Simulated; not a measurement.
Final energies of C2H2 (C#C) in kcal/mol relative to the state "singlet", each level at its own relaxed geometry (unnamed code in def2-TZVP; correlated levels with the program's default frozen cores; open shells unrestricted; singlets unrestricted at r2SCANh, unrestricted at CAM-B3LYP, restricted at MP2). A few starts can't show that the lowest structure is among them.

The multiplicity alone is fixed; the levels may sit in different spatial states of the open shells.

MP2 started from a stationary point reached with r2SCANh/def2-TZVP, and so inherits that basin.

The structure taken as zero, at frozen-core MP2/def2-TZVP:

```xyz
4

C     -0.5344     0.0597    -0.2789
C      0.5345    -0.0596     0.2788
H     -1.4731     0.1645    -0.7686
H      1.4730    -0.1646     0.7687
```
Charge 0, spin multiplicity 1.

```
state              ends at MP2 as  r2SCANh  CAM-B3LYP         MP2
-------  ------------------------  -------  ---------  ----------
singlet  bonds of the start (D∞h)      0.0        0.0         0.0
triplet  bonds of the start (C2v)     79.1       87.3  (withheld)
```

Estimate the withheld MP2 energies.


- triplet, MP2: 96.4
